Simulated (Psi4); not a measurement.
**CH5BO (SMILES [H]B([H])OC): M06-L/aug-cc-pVDZ**

Aim: the vertical singlet–triplet gap of CH5BO at M06-L/aug-cc-pVDZ, from 2 runs. 

The results are computed with Psi4 1.11.

### Step 1. The system as given

CH5BO has 8 atoms, charge 0, and is taken as a singlet. SMILES: `[H]B([H])OC`. The coordinates come from a GFN2-xTB relaxation.

Bond lengths: B1–O4 1.321 Å, O4–C5 1.404 Å, B1–H2 1.183 Å, B1–H3 1.172 Å, C5–H6 1.092 Å, C5–H7 1.093 Å, C5–H8 1.094 Å. Angles: B1–O4–C5 124.9°, H2–B1–O4 122.5°, H3–B1–O4 115.3°, O4–C5–H6 108.6°, O4–C5–H7 108.8°, O4–C5–H8 111.9°, H2–B1–H3 122.2°, H6–C5–H7 108.8°, H6–C5–H8 109.5°, H7–C5–H8 109.3°.

### Step 2. Energy and forces at M06-L/aug-cc-pVDZ

Contents of job.inp:

```
memory 1.6 GB

molecule {
  B      0.435610     1.006270     0.790700
  H      1.569280     0.771350     0.549830
  H      0.117450     1.877720     1.507100
  O     -0.559180     0.310420     0.270760
  C     -0.408730    -0.775400    -0.606980
  H     -1.004290    -0.584470    -1.502650
  H     -0.786680    -1.677140    -0.118600
  H      0.636530    -0.928750    -0.890170
  symmetry c1
  no_reorient
  no_com
}

set {
  basis aug-cc-pVDZ
  puream true
  e_convergence 1e-09
  d_convergence 1e-08
  scf_type pk
  dft_radial_points 99
  dft_spherical_points 590
}

E, wfn = gradient('m06-l', return_wfn=True)
```

Started as:

```
psi4 -n 1 job.inp job.out
```

job.out:

```text
[...]
  Running in c1 symmetry.
[...]
  Nuclear repulsion =   70.900486154838845
[...]
  Multiplicity = 1
[...]
  Nalpha       = 12
  Nbeta        = 12
[...]
    Number of basis functions: 114
[...]
   @RKS iter   1:  -140.91954878212465   -4.62787e-01   6.48309e-03 ADIIS/DIIS
[...]
   @RKS iter  12:  -141.19441908188267   -3.41061e-12   3.45506e-09 DIIS
[...]
    Orbital Energies [Eh]
    ---------------------
    Doubly Occupied:
       1A    -19.006086     2A    -10.115458     3A     -6.657126
       4A     -1.033017     5A     -0.675528     6A     -0.507519
       7A     -0.436959     8A     -0.430905     9A     -0.392968
      10A     -0.325045    11A     -0.298484    12A     -0.265172
[...]
  @RKS Final Energy:  -141.19441908188267
   => Energetics <=
    Nuclear Repulsion Energy =             70.9004861548388448
    One-Electron Energy =                -330.8488411590569740
    Two-Electron Energy =                 138.7435401167284681
    DFT Exchange-Correlation Energy =     -19.9896041943930243
    Empirical Dispersion Energy =           0.0000000000000000
    VV10 Nonlocal Energy =                  0.0000000000000000
    Total Energy =                       -141.1944190818826712
[...]
 Multipole Moments:
 ------------------------------------------------------------------------------------
     Multipole            Electronic (a.u.)      Nuclear  (a.u.)        Total (a.u.)
 ------------------------------------------------------------------------------------
 L = 1.  Multiply by 2.5417464519 to convert [e a0] to [Debye]
 Dipole X            :          7.9884670           -7.9661027            0.0223644
 Dipole Y            :         -4.9078537            4.3860921           -0.5217616
 Dipole Z            :         -4.2396154            3.8233128           -0.4163026
 Magnitude           :                                                    0.6678646
[...]
  -Total Gradient:
     Atom            X                  Y                   Z
    ------   -----------------  -----------------  -----------------
       1       -0.008268695650    -0.004780421194    -0.003165989510
       2       -0.009743669227     0.004178391257     0.003899341017
       3        0.002344366886    -0.010248599524    -0.008549297137
       4        0.019745713210     0.003563112038     0.002018006972
       5       -0.002641567859     0.003892160994     0.002778150411
       6        0.001356327259     0.000173053461     0.002388468376
       7        0.001069678114     0.002580479483    -0.000364951087
       8       -0.003937383338     0.000615364819     0.000981166412
[...]
```

Run time: 47 s. Hardware: 1 thread of Intel Xeon 6975P-C (Granite Rapids), shared host; peak memory 0.69 GiB.

### Step 3. The triplet

Contents of ch5bo.xyz:

```xyz
8
CH5BO
B      0.435610     1.006270     0.790700
H      1.569280     0.771350     0.549830
H      0.117450     1.877720     1.507100
O     -0.559180     0.310420     0.270760
C     -0.408730    -0.775400    -0.606980
H     -1.004290    -0.584470    -1.502650
H     -0.786680    -1.677140    -0.118600
H      0.636530    -0.928750    -0.890170
```

Contents of job.py:

```python
import psi4

psi4.set_memory('1600 MB')
psi4.set_num_threads(1)
psi4.set_output_file('run.log', False)

with open('ch5bo.xyz') as f:
    atoms = ''.join(f.readlines()[2:])
mol = psi4.geometry('0 3\n' + atoms + 'symmetry c1\nno_reorient\nno_com')

psi4.set_options({
    'basis': 'aug-cc-pVDZ',
    'reference': 'uks',
    'puream': True,
    'e_convergence': 1e-09,
    'd_convergence': 1e-08,
    'scf_type': 'pk',
    'dft_radial_points': 99,
    'dft_spherical_points': 590,
    'maxiter': 200,
})

E, wfn = psi4.gradient("m06-l", return_wfn=True)
psi4.oeprop(wfn, "WIBERG_LOWDIN_INDICES", "LOWDIN_CHARGES", "MAYER_INDICES")
print('gradient / Eh bohr^-1')
print(E.np.round(6))
print(f'energy = {wfn.energy():.10f} Eh')
```

Started as:

```
python job.py
```

run.log, cut to the lines that bear on the results:

```text
[...]
  Running in c1 symmetry.
[...]
  Nuclear repulsion =   70.900486154838845
[...]
  Multiplicity = 3
[...]
  Nalpha       = 13
  Nbeta        = 11
[...]
    Number of basis functions: 114
[...]
   @UKS iter   1:  -140.70902953819288   -2.52268e-01   6.20041e-03 ADIIS/DIIS
[...]
   @UKS iter  16:  -140.98255641157596   -3.58114e-12   4.58607e-09 DIIS
[...]
   @S^2 Observed:                2.005766819E+00
[...]
  @UKS Final Energy:  -140.98255641157596
   => Energetics <=
    Nuclear Repulsion Energy =             70.9004861548388448
    One-Electron Energy =                -330.2314268273879634
    Two-Electron Energy =                 138.2475427395761471
    DFT Exchange-Correlation Energy =     -19.8991584786029989
    Empirical Dispersion Energy =           0.0000000000000000
    VV10 Nonlocal Energy =                  0.0000000000000000
    Total Energy =                       -140.9825564115759562
[...]
 Multipole Moments:
 ------------------------------------------------------------------------------------
     Multipole            Electronic (a.u.)      Nuclear  (a.u.)        Total (a.u.)
 ------------------------------------------------------------------------------------
 L = 1.  Multiply by 2.5417464519 to convert [e a0] to [Debye]
 Dipole X            :          7.7569532           -7.9661027           -0.2091495
 Dipole Y            :         -5.1590946            4.3860921           -0.7730025
 Dipole Z            :         -4.4468111            3.8233128           -0.6234983
 Magnitude           :                                                    1.0149022
[...]
  -Total Gradient:
     Atom            X                  Y                   Z
    ------   -----------------  -----------------  -----------------
       1        0.001289988017    -0.020325306992    -0.017252044939
       2       -0.024090182346    -0.001283487142    -0.000371342224
       3       -0.007415263754    -0.026568988882    -0.020578303112
       4        0.007633560980     0.037810847019     0.031434125610
       5        0.024468180981     0.008220266771     0.003423856208
       6        0.000036959906     0.001162106283     0.004531482004
       7       -0.000493622835     0.004530311649    -0.000044133607
       8       -0.001532105491    -0.003594329018    -0.001174508646
[...]
```

The script printed:

```text
gradient / Eh bohr^-1
[[ 1.2900e-03 -2.0325e-02 -1.7252e-02]
 [-2.4090e-02 -1.2830e-03 -3.7100e-04]
 [-7.4150e-03 -2.6569e-02 -2.0578e-02]
 [ 7.6340e-03  3.7811e-02  3.1434e-02]
 [ 2.4468e-02  8.2200e-03  3.4240e-03]
 [ 3.7000e-05  1.1620e-03  4.5310e-03]
 [-4.9400e-04  4.5300e-03 -4.4000e-05]
 [-1.5320e-03 -3.5940e-03 -1.1750e-03]]
energy = -140.9825564116 Eh
```

Run time: 85 s. Hardware: 1 thread of Intel Xeon 6975P-C (Granite Rapids), shared host; peak memory 0.69 GiB.

### Step 4. Results

At M06-L/aug-cc-pVDZ:

| quantity | value |
| --- | --- |
| singlet: total energy | -141.19442 Eh |
| singlet: dipole moment | 1.70 D |
| singlet: HOMO energy | -7.22 eV |
| singlet: LUMO energy | -0.73 eV |
| singlet: HOMO–LUMO gap | 6.48 eV |
| singlet: largest force on an atom | 1.037 eV/Å |
| triplet: total energy | -140.98256 Eh |
| triplet: dipole moment | 2.58 D |
| triplet: HOMO energy (highest over α and β) | -2.00 eV |
| triplet: ⟨S²⟩ | 2.006 |
| triplet: largest force on an atom | 2.559 eV/Å |
| vertical energy of the triplet above the singlet | 5.765 eV |

**Reading.** At this shape the triplet lies 5.77 eV (133 kcal/mol) above the singlet. The largest force (singlet) is 1.04 eV/Å: the shape isn't a stationary point for this species at this level.
